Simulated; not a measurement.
# BLYP/6-31G(d) (spherical functions) run of C5H12O (3-pentanol)

What is the energy change on altering one bond length of C5H12O (3-pentanol) at BLYP/6-31G* (spherical functions)? 

Program for the calculation: unnamed code.

43 further runs of the same task are left out: 43 set aside as unsound or not needed. Runs told in other sessions of the task aren't counted.

**1. The system as given**

C5H12O: 18 atoms, total charge 0, spin state singlet. SMILES: `CCC(O)CC`. The coordinates come from a PBE0-D4/def2-TZVP relaxation. This is one conformer, not always the lowest.

Some bond lengths: C1–C2 1.518 Å, C2–C3 1.521 Å, C3–O4 1.420 Å, C3–C5 1.521 Å, C5–C6 1.518 Å, C1–H7 1.091 Å, C1–H8 1.094 Å, C1–H9 1.092 Å, C2–H10 1.099 Å, C2–H11 1.095 Å, C3–H12 1.097 Å, O4–H13 0.962 Å, C5–H14 1.095 Å, C5–H15 1.099 Å, C6–H16 1.094 Å, C6–H17 1.091 Å. Some angles: C1–C2–C3 113.4°, C2–C3–O4 111.4°, C2–C3–C5 112.2°, O4–C3–C5 111.4°, C3–C5–C6 113.4°, C1–C2–H10 110.1°, C1–C2–H11 110.1°, C3–C2–H10 108.4°, C3–C2–H11 108.6°, C2–C1–H7 110.9°.

**2. The energy at BLYP/6-31G(d) (spherical functions)**

The input, in.yaml:

```yaml
crystal:
  periodic: [false, false, false]
  atoms:
    - {symbol: C, position_ang: [-1.248890, 2.220420, 0.171770]}
    - {symbol: C, position_ang: [-0.896230, 0.831010, 0.670570]}
    - {symbol: C, position_ang: [0.052150, 0.081390, -0.252810]}
    - {symbol: O, position_ang: [1.267810, 0.792200, -0.433460]}
    - {symbol: C, position_ang: [0.307300, -1.342000, 0.219210]}
    - {symbol: C, position_ang: [1.169840, -2.147090, -0.735510]}
    - {symbol: H, position_ang: [-0.349600, 2.820400, 0.022470]}
    - {symbol: H, position_ang: [-1.772970, 2.169380, -0.786670]}
    - {symbol: H, position_ang: [-1.896770, 2.744200, 0.877920]}
    - {symbol: H, position_ang: [-0.433970, 0.892690, 1.665330]}
    - {symbol: H, position_ang: [-1.805630, 0.233590, 0.796870]}
    - {symbol: H, position_ang: [-0.388620, 0.045860, -1.257010]}
    - {symbol: H, position_ang: [1.700810, 0.853870, 0.423850]}
    - {symbol: H, position_ang: [-0.657490, -1.839360, 0.366490]}
    - {symbol: H, position_ang: [0.779800, -1.298490, 1.210110]}
    - {symbol: H, position_ang: [0.678420, -2.257830, -1.706140]}
    - {symbol: H, position_ang: [2.127200, -1.652050, -0.906990]}
    - {symbol: H, position_ang: [1.366830, -3.148200, -0.346000]}
basis:
  gaussian:
    orbitals: 6-31G_st_-spherical.json
magnetization:
  spin_polarized: false
hamiltonian:
  xc: {name: BLYP}
accuracy: high
output: {orbitals: {seedname: orbitals}}
```

The basis set 6-31G* is read from a file made from the Basis Set Exchange's data (not shown).

On the command line:

```console
dft run in.yaml --threads 1 --pin off --max-ram 3480MiB --events-out events.jsonl --progress --plain --runs-dir runs
```

Log:

```text
Warning: RAYON_NUM_THREADS=1 ignored (pool sized by the plan → 1); use --threads N
Functional definition: BLYP
  name "BLYP"
  parameter beta = 0.0042
  parameter a = 0.04918
  parameter b = 0.132
  parameter c = 0.2533
  parameter d = 0.349
  exchange = b88_x(beta = beta)
  correlation = lyp_c(a = a, b = b, c = c, d = d)
2819 factors; integrals over basis functions are off by at most 8.8e-9 eV
mean field evaluation 1: about -7407.5320 eV, gradient 8.2e1 eV
mean field evaluation 2: about -7386.4962 eV, gradient 1.2e2 eV
mean field evaluation 4: about -7423.5409 eV, gradient 8.0e0 eV
mean field evaluation 8: about -7423.6449 eV, gradient 9.4e-2 eV
mean field evaluation 16: about -7423.6449 eV, gradient 4.7e-6 eV
mean field -7423.64492719 eV, -272.8139191471 hartree, gradient 3.4e-8 eV, S^2 0.000000; 0 other end points of the search recorded, 0 dependent functions left out
reference -7423.64498574 eV, -272.8139212987 hartree; 25, 25 occupied and 83, 83 virtual orbitals, 2819 factors
Total energy: -7423.64498574 eV, -272.8139212987 hartree
```

Run time: 12 s. Hardware: 1 thread of AMD EPYC 7R43 (Zen 3), shared host; peak memory 0.38 GiB.

**3. The distorted shape**

The input, run.yaml:

```yaml
crystal:
  periodic: [false, false, false]
  atoms:
    - {symbol: C, position_ang: [-1.533384, 2.445290, 0.448764]}
    - {symbol: C, position_ang: [-1.180724, 1.055880, 0.947564]}
    - {symbol: C, position_ang: [0.052150, 0.081390, -0.252810]}
    - {symbol: O, position_ang: [1.267810, 0.792200, -0.433460]}
    - {symbol: C, position_ang: [0.307300, -1.342000, 0.219210]}
    - {symbol: C, position_ang: [1.169840, -2.147090, -0.735510]}
    - {symbol: H, position_ang: [-0.634094, 3.045270, 0.299464]}
    - {symbol: H, position_ang: [-2.057464, 2.394250, -0.509676]}
    - {symbol: H, position_ang: [-2.181264, 2.969070, 1.154914]}
    - {symbol: H, position_ang: [-0.718464, 1.117560, 1.942324]}
    - {symbol: H, position_ang: [-2.090124, 0.458460, 1.073864]}
    - {symbol: H, position_ang: [-0.388620, 0.045860, -1.257010]}
    - {symbol: H, position_ang: [1.700810, 0.853870, 0.423850]}
    - {symbol: H, position_ang: [-0.657490, -1.839360, 0.366490]}
    - {symbol: H, position_ang: [0.779800, -1.298490, 1.210110]}
    - {symbol: H, position_ang: [0.678420, -2.257830, -1.706140]}
    - {symbol: H, position_ang: [2.127200, -1.652050, -0.906990]}
    - {symbol: H, position_ang: [1.366830, -3.148200, -0.346000]}
basis:
  gaussian: {orbitals: 6-31G_st_-spherical.json}
hamiltonian: {xc: {name: BLYP}}
accuracy: high
output: {orbitals: {seedname: orbitals}}
```

The basis set 6-31G* is read from a file made from the Basis Set Exchange's data (not shown).

On the command line:

```console
dft run run.yaml --threads 1 --pin off --max-ram 3480MiB --events-out events.jsonl --progress --plain --runs-dir runs
```

Log (excerpt; [...] marks lines left out):

```text
Warning: RAYON_NUM_THREADS=1 ignored (pool sized by the plan → 1); use --threads N
[... 9 set-up lines as earlier in the session ...]
2814 factors; integrals over basis functions are off by at most 8.2e-9 eV
mean field evaluation 1: about -7407.0458 eV, gradient 8.1e1 eV
mean field evaluation 2: about -7387.9308 eV, gradient 1.2e2 eV
mean field evaluation 4: about -7422.5063 eV, gradient 7.9e0 eV
mean field evaluation 8: about -7422.6149 eV, gradient 1.3e-1 eV
mean field evaluation 16: about -7422.6149 eV, gradient 8.4e-6 eV
mean field -7422.61493652 eV, -272.7760676882 hartree, gradient 5.4e-8 eV, S^2 0.000000; 0 other end points of the search recorded, 0 dependent functions left out
reference -7422.61499631 eV, -272.7760698852 hartree; 25, 25 occupied and 83, 83 virtual orbitals, 2814 factors
Total energy: -7422.61499631 eV, -272.7760698852 hartree
```

Run time: 12 s. Hardware: 1 thread of AMD EPYC 7R43 (Zen 3), shared host; peak memory 0.38 GiB.

**4. Summary of results**

Level: BLYP/6-31G* (spherical functions).

| quantity | value |
| --- | --- |
| first shape: total energy | -272.81392 Eh |
| first shape: HOMO energy | -5.53 eV |
| first shape: LUMO energy | 1.36 eV |
| first shape: HOMO–LUMO gap | 6.89 eV |
| distorted shape: total energy | -272.77607 Eh |
| distorted shape: HOMO energy | -5.20 eV |
| distorted shape: LUMO energy | 1.04 eV |
| distorted shape: HOMO–LUMO gap | 6.24 eV |
| energy change with the C2–C3 bond stretched from 1.521 to 1.978 Å | 1.030 eV |

With the C2–C3 bond stretched from 1.521 to 1.978 Å the energy rises by 1.03 eV (99 kJ/mol). The first shape isn't relaxed at this level, so the change isn't measured from a minimum.
